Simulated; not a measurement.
# C₂H₂Cl₂S: an energy map over bond length C3–Cl4 and bond length C3–Cl5

Aim: map the energy of C₂H₂Cl₂S, SMILES S=CC(Cl)Cl over two coordinates, and find its wells, ridges and stiffness.

Computed with an electronic-structure code. Level: RKS PBE-D4/def2-SVP.

### 1 Starting geometry

SMILES `S=CC(Cl)Cl`, 7 atoms, charge 0, spin multiplicity 1.

Atoms are counted from 1 here; the program's logs count them from 0.

Bond lengths: S1–C2 1.620 Å, C2–C3 1.511 Å, C2–H6 1.112 Å, C3–Cl4 1.771 Å, C3–Cl5 1.817 Å, C3–H7 1.109 Å. Angles: S1–C2–C3 127.3°, S1–C2–H6 121.8°, C3–C2–H6 110.9°, C2–C3–Cl4 115.0°, C2–C3–Cl5 106.1°, C2–C3–H7 110.1°, Cl4–C3–Cl5 112.1°, Cl4–C3–H7 107.6°, Cl5–C3–H7 105.5°.

Coordinates:

```mol
C2H2Cl2S
  3D, bonds by distance, orders not assigned

  7  6  0  0  0  0  0  0  0  0999 V2000
   -1.5848   -0.8640    1.3550 S   0  0
   -0.4335    0.1282    0.7945 C   0  0
    0.4455   -0.0813   -0.4170 C   0  0
    0.1994   -1.6169   -1.2639 Cl  0  0
    0.1629    1.3505   -1.5001 Cl  0  0
   -0.2014    1.0963    1.2903 H   0  0
    1.5145   -0.0262   -0.1272 H   0  0
  1  2  8  0
  2  3  8  0
  2  6  8  0
  3  4  8  0
  3  5  8  0
  3  7  8  0
M  END
```

This geometry comes from a loose relaxation at PBE in a small basis, which is not shown.

### 2 Geometry optimisation

The input, input.yaml:

```yaml
crystal:
  periodic: [false, false, false]
  atoms:
    - { symbol: S, position_ang: [-1.584781, -0.864031, 1.355012] }
    - { symbol: C, position_ang: [-0.433533, 0.128238, 0.794458] }
    - { symbol: C, position_ang: [0.445498, -0.081293, -0.417003] }
    - { symbol: Cl, position_ang: [0.19944, -1.616899, -1.263855] }
    - { symbol: Cl, position_ang: [0.162946, 1.35052, -1.500127] }
    - { symbol: H, position_ang: [-0.201388, 1.096321, 1.290284] }
    - { symbol: H, position_ang: [1.514467, -0.026236, -0.127159] }
basis:
  gaussian: { orbitals: def2-SVP }
hamiltonian:
  xc: pbe
  dispersion: d4
output:
  forces: true
relax:
  f_tol: 0.003
  max_steps: 120
```

On the command line:

```sh
dft run input.yaml --threads 1 --pin off --max-ram 2560MiB --backend cpu --events-out ev --progress --plain --runs-dir out
```

Log:

```text
Warning: RAYON_NUM_THREADS=1 ignored (pool sized by the plan → 1); use --threads N
The last accepted step is kept in <dir> (removed where the run ends without a failure and the disk answers)
Engine: dft, aarch64-unknown-linux-gnu
Functional definition: PBE
  parameter kappa = 0.804
  parameter beta = 0.06672455060314922
  exchange = pbe_x(kappa = kappa, mu = beta*pi^2/3)
  correlation = pbe_c(beta = beta)
1027 factors; their error is unknown
mean field evaluation 1: about -37950.1536 eV, gradient 4.8e1 eV
mean field evaluation 2: about -37926.5582 eV, gradient 9.8e1 eV
mean field evaluation 4: about -37955.8426 eV, gradient 4.8e0 eV
mean field evaluation 8: about -37955.9188 eV, gradient 2.2e-1 eV
mean field evaluation 16: about -37955.8535 eV, gradient 1.8e-4 eV
mean field -37955.85347856 eV, -1394.8518879356 hartree, gradient 4.8e-5 eV, S^2 0.000000; 0 other end points of the search recorded, 0 dependent functions left out
the calculation of the forces begins
reference -37955.85350452 eV, -1394.8518888895 hartree; 32, 32 occupied and 60, 60 virtual orbitals, 1027 factors
relax step   1: F+E_penalty+E_count = -37956.08457684 eV  Δ(F+E_penalty+E_count) = +0.000e0 eV  max|allowed force component| = 6.533e-3 eV/Å  Δτ_max = 0.0000 Å  (27 SCF iters, accepted)
these checks for a lower state are left out or cut short: starts, cluster_reference, orbital_swaps, neighbouring_geometries, increment
1027 factors; their error is unknown
mean field -37955.85348868 eV, -1394.8518883073 hartree, gradient 7.3e-5 eV, S^2 0.000000; 0 other end points of the search recorded, 0 dependent functions left out
the calculation of the forces begins
reference -37955.85351463 eV, -1394.8518892612 hartree; 32, 32 occupied and 60, 60 virtual orbitals, 1027 factors
relax step   2: F+E_penalty+E_count = -37956.08457932 eV  Δ(F+E_penalty+E_count) = -2.482e-6 eV  max|allowed force component| = 3.149e-3 eV/Å  Δτ_max = 0.0006 Å  (19 SCF iters, accepted)
these checks for a lower state are left out or cut short: starts, cluster_reference, orbital_swaps, neighbouring_geometries, increment
1027 factors; their error is unknown
mean field -37955.85350171 eV, -1394.8518887865 hartree, gradient 4.3e-5 eV, S^2 0.000000; 0 other end points of the search recorded, 0 dependent functions left out
the calculation of the forces begins
reference -37955.85352767 eV, -1394.8518897403 hartree; 32, 32 occupied and 60, 60 virtual orbitals, 1027 factors
relax step   3: F+E_penalty+E_count = -37956.08457936 eV  Δ(F+E_penalty+E_count) = -3.728e-8 eV  max|allowed force component| = 2.865e-3 eV/Å  Δτ_max = 0.0007 Å  (19 SCF iters, accepted)
1027 factors; their error is unknown
mean field evaluation 32: about -37955.8425 eV, gradient 4.8e0 eV
mean field -37955.85350171 eV, -1394.8518887865 hartree, gradient 4.3e-5 eV, S^2 0.000000; 1 other end points of the search recorded, 0 dependent functions left out
the calculation of the forces begins
reference -37955.85352767 eV, -1394.8518897403 hartree; 32, 32 occupied and 60, 60 virtual orbitals, 1027 factors
Total energy: -37956.08460531 eV, -1394.8603816870 hartree
Atom 0 at    -1.584245    -0.864707     1.355710 Å, force     0.000344     0.000732    -0.001123 eV/Å
Atom 1 at    -0.433984     0.128366     0.794470 Å, force     0.002865    -0.001722     0.001935 eV/Å
Atom 2 at     0.445585    -0.081094    -0.417049 Å, force    -0.001738     0.000895    -0.001132 eV/Å
Atom 3 at     0.198953    -1.616664    -1.263797 Å, force    -0.000046    -0.000660    -0.000674 eV/Å
Atom 4 at     0.163909     1.350724    -1.500297 Å, force     0.000009    -0.000334     0.000475 eV/Å
Atom 5 at    -0.202193     1.096535     1.290038 Å, force    -0.000992     0.001300    -0.000657 eV/Å
Atom 6 at     1.514625    -0.026540    -0.127466 Å, force    -0.000441    -0.000210     0.001176 eV/Å
Dipole moment:     0.296051     0.159705     0.152036 e Å
```

Wall time 18 s (1 thread of Arm Neoverse N1, shared host); peak memory 0.13 GiB.

The steps of the relaxation:

```csv
step,energy from step 1 (eV),largest force component (eV/Å)
1,0.0000,0.0065
2,0.0000,0.0031
3,0.0000,0.0029
```

Close pairs (by a distance rule), those that changed most:

```
  bond  before (Å)  after (Å)  change (Å)
 C2–C3       1.511      1.512      +0.000
 C2–H6       1.112      1.112      -0.000
C3–Cl5       1.817      1.817      -0.000
 S1–C2       1.620      1.620      +0.000
 C3–H7       1.109      1.109      -0.000
C3–Cl4       1.771      1.771      -0.000
```

### 3 Setting up the map

The axes are (1) bond length C3–Cl4: 15 values from 1.558 to 2.214 Å; (2) bond length C3–Cl5: 15 values from 1.527 to 2.363 Å.

Nothing else is relaxed (all other coordinates rigid). Energies count from the relaxed molecule at the same level.

Of the runs on the grid, 3 are shown in the steps below; the others differ only in the two coordinates.

### 4 Grid point bond length C3–Cl4 = 1.746 Å, bond length C3–Cl5 = 1.527 Å

The input, input.yaml:

```yaml
crystal:
  periodic: [false, false, false]
  atoms:
    - { symbol: S, position_ang: [-1.584245, -0.864707, 1.35571] }
    - { symbol: C, position_ang: [-0.433984, 0.128366, 0.79447] }
    - { symbol: C, position_ang: [0.445585, -0.081094, -0.417049] }
    - { symbol: Cl, position_ang: [0.202409, -1.595146, -1.251931] }
    - { symbol: Cl, position_ang: [0.208915, 1.121949, -1.327216] }
    - { symbol: H, position_ang: [-0.202193, 1.096535, 1.290038] }
    - { symbol: H, position_ang: [1.514625, -0.02654, -0.127466] }
basis:
  gaussian: { orbitals: def2-SVP }
hamiltonian:
  xc: pbe
  dispersion: d4
output:
  forces: true
```

On the command line:

```sh
dft run input.yaml --threads 1 --pin off --max-ram 2560MiB --backend cpu --events-out ev --progress --plain --runs-dir out
```

Log:

```text
Warning: RAYON_NUM_THREADS=1 ignored (pool sized by the plan → 1); use --threads N
[... 6 set-up lines as earlier in the session ...]
1027 factors; their error is unknown
mean field evaluation 1: about -37948.3030 eV, gradient 5.1e1 eV
mean field evaluation 2: about -37924.2119 eV, gradient 1.0e2 eV
mean field evaluation 4: about -37954.4560 eV, gradient 7.7e0 eV
mean field evaluation 8: about -37954.6473 eV, gradient 1.5e-1 eV
mean field evaluation 16: about -37954.5822 eV, gradient 1.8e-4 eV
mean field -37954.58221871 eV, -1394.8051699978 hartree, gradient 1.1e-5 eV, S^2 0.000000; 0 other end points of the search recorded, 0 dependent functions left out
the calculation of the forces begins
reference -37954.58224408 eV, -1394.8051709301 hartree; 32, 32 occupied and 60, 60 virtual orbitals, 1027 factors
Total energy: -37954.82081071 eV, -1394.8139380921 hartree
Atom 0 at    -1.584245    -0.864707     1.355710 Å, force    -0.065454     0.059081    -0.011647 eV/Å
Atom 1 at    -0.433984     0.128366     0.794470 Å, force    -0.088853    -0.632147     0.961671 eV/Å
Atom 2 at     0.445585    -0.081094    -0.417049 Å, force     1.975917    -5.819347     5.521743 eV/Å
Atom 3 at     0.202409    -1.595146    -1.251931 Å, force    -0.129872    -1.641408    -0.335568 eV/Å
Atom 4 at     0.208915     1.121949    -1.327216 Å, force    -1.799226     8.689300    -6.710342 eV/Å
Atom 5 at    -0.202193     1.096535     1.290038 Å, force    -0.029211     0.023410    -0.029565 eV/Å
Atom 6 at     1.514625    -0.026540    -0.127466 Å, force     0.136699    -0.678889     0.603708 eV/Å
Dipole moment:     0.312171     0.300824     0.058718 e Å
```

It took 5.1 s on 1 thread of Arm Neoverse N1, shared host; peak memory 0.12 GiB.

Energy on the map's scale: 1.26 eV.

### 5 Grid point bond length C3–Cl4 = 1.792 Å, bond length C3–Cl5 = 1.825 Å

Edit input.yaml of step 4 so:

```diff
@@ -6,4 +6,4 @@
     - { symbol: C, position_ang: [0.445585, -0.081094, -0.417049] }
-    - { symbol: Cl, position_ang: [0.202409, -1.595146, -1.251931] }
-    - { symbol: Cl, position_ang: [0.208915, 1.121949, -1.327216] }
+    - { symbol: Cl, position_ang: [0.196003, -1.635035, -1.273927] }
+    - { symbol: Cl, position_ang: [0.162728, 1.356727, -1.504839] }
     - { symbol: H, position_ang: [-0.202193, 1.096535, 1.290038] }
```

On the command line:

```sh
dft run input.yaml --threads 1 --pin off --max-ram 2560MiB --backend cpu --events-out ev --progress --plain --runs-dir out
```

Log:

```text
Warning: RAYON_NUM_THREADS=1 ignored (pool sized by the plan → 1); use --threads N
[... 6 set-up lines as earlier in the session ...]
1027 factors; their error is unknown
mean field evaluation 1: about -37950.1862 eV, gradient 4.8e1 eV
mean field evaluation 2: about -37926.5451 eV, gradient 9.7e1 eV
mean field evaluation 4: about -37955.8384 eV, gradient 4.8e0 eV
mean field evaluation 8: about -37955.9142 eV, gradient 2.3e-1 eV
mean field evaluation 16: about -37955.8489 eV, gradient 1.7e-4 eV
mean field -37955.84885887 eV, -1394.8517181650 hartree, gradient 4.7e-5 eV, S^2 0.000000; 0 other end points of the search recorded, 0 dependent functions left out
the calculation of the forces begins
reference -37955.84888485 eV, -1394.8517191198 hartree; 32, 32 occupied and 60, 60 virtual orbitals, 1027 factors
Total energy: -37956.07927839 eV, -1394.8601859263 hartree
Atom 0 at    -1.584245    -0.864707     1.355710 Å, force     0.001152     0.002808     0.002922 eV/Å
Atom 1 at    -0.433984     0.128366     0.794470 Å, force    -0.001008    -0.043195    -0.053315 eV/Å
Atom 2 at     0.445585    -0.081094    -0.417049 Å, force    -0.091097    -0.149525    -0.199469 eV/Å
Atom 3 at     0.196003    -1.635035    -1.273927 Å, force     0.059419     0.375195     0.199167 eV/Å
Atom 4 at     0.162728     1.356727    -1.504839 Å, force     0.026884    -0.159305     0.090208 eV/Å
Atom 5 at    -0.202193     1.096535     1.290038 Å, force     0.005434     0.002550    -0.003620 eV/Å
Atom 6 at     1.514625    -0.026540    -0.127466 Å, force    -0.000783    -0.028529    -0.035893 eV/Å
Dipole moment:     0.293954     0.167218     0.160564 e Å
```

Wall time 4.5 s (1 thread of Arm Neoverse N1, shared host); peak memory 0.12 GiB.

On the map this point reads 0.005 eV.

### 6 Grid point bond length C3–Cl4 = 1.746 Å, bond length C3–Cl5 = 2.064 Å

Edit input.yaml of step 5 so:

```diff
@@ -6,4 +6,4 @@
     - { symbol: C, position_ang: [0.445585, -0.081094, -0.417049] }
-    - { symbol: Cl, position_ang: [0.196003, -1.635035, -1.273927] }
-    - { symbol: Cl, position_ang: [0.162728, 1.356727, -1.504839] }
+    - { symbol: Cl, position_ang: [0.202409, -1.595146, -1.251931] }
+    - { symbol: Cl, position_ang: [0.125685, 1.545023, -1.647294] }
     - { symbol: H, position_ang: [-0.202193, 1.096535, 1.290038] }
```

On the command line:

```sh
dft run input.yaml --threads 1 --pin off --max-ram 2560MiB --backend cpu --events-out ev --progress --plain --runs-dir out
```

Log:

```text
Warning: RAYON_NUM_THREADS=1 ignored (pool sized by the plan → 1); use --threads N
[... 6 set-up lines as earlier in the session ...]
1027 factors; their error is unknown
mean field evaluation 1: about -37949.8723 eV, gradient 4.7e1 eV
mean field evaluation 2: about -37925.1005 eV, gradient 9.8e1 eV
mean field evaluation 4: about -37955.4912 eV, gradient 6.4e0 eV
mean field evaluation 8: about -37955.5947 eV, gradient 1.7e-1 eV
mean field evaluation 16: about -37955.5295 eV, gradient 1.3e-4 eV
mean field -37955.52948403 eV, -1394.8399813561 hartree, gradient 4.0e-5 eV, S^2 0.000000; 0 other end points of the search recorded, 0 dependent functions left out
the calculation of the forces begins
reference -37955.52951055 eV, -1394.8399823307 hartree; 32, 32 occupied and 60, 60 virtual orbitals, 1027 factors
Total energy: -37955.75465284 eV, -1394.8482561575 hartree
Atom 0 at    -1.584245    -0.864707     1.355710 Å, force    -0.016066    -0.068289     0.008653 eV/Å
Atom 1 at    -0.433984     0.128366     0.794470 Å, force     0.105079     0.482430    -0.487976 eV/Å
Atom 2 at     0.445585    -0.081094    -0.417049 Å, force    -0.428350     0.627465    -0.420496 eV/Å
Atom 3 at     0.202409    -1.595146    -1.251931 Å, force    -0.031148     0.187880    -0.203628 eV/Å
Atom 4 at     0.125685     1.545023    -1.647294 Å, force     0.351258    -1.643882     1.365158 eV/Å
Atom 5 at    -0.202193     1.096535     1.290038 Å, force     0.014906    -0.019371     0.014724 eV/Å
Atom 6 at     1.514625    -0.026540    -0.127466 Å, force     0.004320     0.433767    -0.276434 eV/Å
Dipole moment:     0.281455    -0.014605     0.239859 e Å
```

It took 4.5 s on 1 thread of Arm Neoverse N1, shared host; peak memory 0.12 GiB.

Energy on the map's scale: 0.33 eV.

### 7 All points together

225 points were computed. Energies in eV, from the relaxed molecule at the same level:

| bond length C3–Cl5 (Å) ↓, bond length C3–Cl4 (Å) → | 1.558 | 1.605 | 1.652 | 1.699 | 1.746 | 1.792 | 1.839 | 1.886 | 1.933 | 1.980 | 2.026 | 2.073 | 2.120 | 2.167 | 2.214 |
| --- | --- | --- | --- | --- | --- | --- | --- | --- | --- | --- | --- | --- | --- | --- | --- |
| 2.363 | 1.50 | 1.26 | 1.12 | 1.06 | 1.06 | 1.10 | 1.18 | 1.29 | 1.41 | 1.56 | 1.71 | 1.86 | 2.03 | 2.19 | 2.36 |
| 2.303 | 1.36 | 1.12 | 0.98 | 0.91 | 0.90 | 0.95 | 1.02 | 1.13 | 1.25 | 1.39 | 1.54 | 1.70 | 1.86 | 2.02 | 2.19 |
| 2.243 | 1.23 | 0.98 | 0.83 | 0.76 | 0.75 | 0.79 | 0.87 | 0.97 | 1.09 | 1.23 | 1.37 | 1.53 | 1.69 | 1.85 | 2.01 |
| 2.183 | 1.10 | 0.85 | 0.69 | 0.62 | 0.61 | 0.64 | 0.71 | 0.81 | 0.93 | 1.07 | 1.21 | 1.36 | 1.52 | 1.68 | 1.84 |
| 2.124 | 0.98 | 0.72 | 0.56 | 0.48 | 0.47 | 0.49 | 0.56 | 0.66 | 0.77 | 0.91 | 1.05 | 1.20 | 1.35 | 1.51 | 1.67 |
| 2.064 | 0.87 | 0.61 | 0.44 | 0.35 | 0.33 | 0.35 | 0.42 | 0.51 | 0.62 | 0.75 | 0.89 | 1.04 | 1.19 | 1.34 | 1.50 |
| 2.004 | 0.78 | 0.50 | 0.33 | 0.24 | 0.21 | 0.23 | 0.28 | 0.37 | 0.48 | 0.61 | 0.74 | 0.89 | 1.03 | 1.19 | 1.34 |
| 1.945 | 0.71 | 0.43 | 0.25 | 0.14 | 0.11 | 0.12 | 0.17 | 0.25 | 0.36 | 0.48 | 0.61 | 0.75 | 0.90 | 1.05 | 1.20 |
| 1.885 | 0.68 | 0.38 | 0.19 | 0.08 | 0.04 | 0.04 | 0.09 | 0.16 | 0.26 | 0.38 | 0.51 | 0.64 | 0.79 | 0.93 | 1.08 |
| 1.825 | 0.68 | 0.38 | 0.18 | 0.06 | 0.01 | 0.01 | 0.04 | 0.11 | 0.21 | 0.32 | 0.44 | 0.57 | 0.71 | 0.85 | 1.00 |
| 1.765 | 0.75 | 0.44 | 0.22 | 0.10 | 0.04 | 0.03 | 0.06 | 0.12 | 0.21 | 0.31 | 0.43 | 0.56 | 0.69 | 0.83 | 0.97 |
| 1.706 | 0.90 | 0.57 | 0.35 | 0.21 | 0.14 | 0.12 | 0.15 | 0.20 | 0.28 | 0.38 | 0.49 | 0.61 | 0.74 | 0.88 | 1.01 |
| 1.646 | 1.17 | 0.82 | 0.59 | 0.44 | 0.36 | 0.33 | 0.35 | 0.39 | 0.46 | 0.55 | 0.66 | 0.77 | 0.90 | 1.02 | 1.16 |
| 1.586 | 1.58 | 1.22 | 0.97 | 0.81 | 0.72 | 0.68 | 0.69 | 0.72 | 0.79 | 0.87 | 0.96 | 1.07 | 1.19 | 1.31 | 1.43 |
| 1.527 | 2.17 | 1.80 | 1.54 | 1.37 | 1.26 | 1.21 | 1.21 | 1.23 | 1.29 | 1.36 | 1.45 | 1.55 | 1.65 | 1.77 | 1.89 |

The dipole moment (D) at each point:

```csv
"bond length C3–Cl5 (Å) ↓, bond length C3–Cl4 (Å) →",1.558,1.605,1.652,1.699,1.746,1.792,1.839,1.886,1.933,1.980,2.026,2.073,2.120,2.167,2.214
2.363,2.62,2.53,2.46,2.41,2.37,2.35,2.36,2.37,2.41,2.45,2.51,2.58,2.67,2.76,2.85
2.303,2.44,2.36,2.30,2.25,2.23,2.22,2.22,2.25,2.29,2.34,2.40,2.48,2.57,2.66,2.76
2.243,2.28,2.20,2.15,2.11,2.09,2.09,2.10,2.13,2.18,2.24,2.31,2.39,2.48,2.58,2.68
2.183,2.11,2.05,2.00,1.97,1.96,1.97,1.99,2.03,2.09,2.15,2.23,2.32,2.41,2.52,2.63
2.124,1.96,1.91,1.88,1.86,1.86,1.88,1.91,1.96,2.02,2.09,2.17,2.27,2.37,2.48,2.59
2.064,1.83,1.79,1.77,1.77,1.78,1.80,1.85,1.90,1.97,2.05,2.14,2.24,2.35,2.46,2.57
2.004,1.72,1.70,1.69,1.70,1.72,1.76,1.81,1.88,1.96,2.04,2.14,2.24,2.35,2.47,2.59
1.945,1.64,1.63,1.64,1.66,1.70,1.75,1.81,1.88,1.97,2.06,2.16,2.26,2.38,2.50,2.62
1.885,1.60,1.60,1.62,1.66,1.70,1.76,1.83,1.91,2.00,2.10,2.20,2.31,2.43,2.55,2.68
1.825,1.58,1.60,1.63,1.68,1.73,1.80,1.87,1.96,2.06,2.16,2.27,2.38,2.51,2.63,2.76
1.765,1.60,1.63,1.67,1.72,1.79,1.86,1.94,2.03,2.13,2.24,2.35,2.47,2.60,2.73,2.86
1.706,1.64,1.68,1.72,1.78,1.85,1.93,2.02,2.11,2.22,2.33,2.45,2.58,2.71,2.84,2.98
1.646,1.69,1.74,1.79,1.85,1.93,2.01,2.11,2.21,2.32,2.44,2.56,2.70,2.83,2.97,3.11
1.586,1.75,1.80,1.86,1.93,2.01,2.10,2.20,2.31,2.43,2.56,2.69,2.83,2.97,3.11,3.26
1.527,1.82,1.87,1.94,2.01,2.10,2.20,2.31,2.42,2.55,2.69,2.82,2.97,3.12,3.27,3.42
```

### 8 What came out

```
               quantity                                                                                                                                                               value
           lowest point                                                                                                bond length C3–Cl4 = 1.792 Å, bond length C3–Cl5 = 1.825 Å, 0.005 eV
 highest computed point                                                                                bond length C3–Cl4 = 2.214 Å, bond length C3–Cl5 = 2.363 Å, 2.35 eV above the lowest
      dipole moment (D)  1.58 at bond length C3–Cl4 = 1.558 Å, bond length C3–Cl5 = 1.825 Å to 3.42 at bond length C3–Cl4 = 2.214 Å, bond length C3–Cl5 = 1.527 Å; 1.80 at the lowest point
time for the whole task                                                                                                                                     20 min on 1 thread, shared host
```

The lowest computed point is at bond length C3–Cl4 = 1.792 Å, bond length C3–Cl5 = 1.825 Å, 0.005 eV from the relaxed molecule at the same level. The grid shows no well of another kind. The highest computed point, bond length C3–Cl4 = 2.214 Å, bond length C3–Cl5 = 2.363 Å, lies 2.35 eV above the lowest. Round the minimum the valley is somewhat tilted: raising bond length C3–Cl4 shifts the best value of bond length C3–Cl5 downwards (coupling k₁₂/√(k₁₁k₂₂) about 0.2).
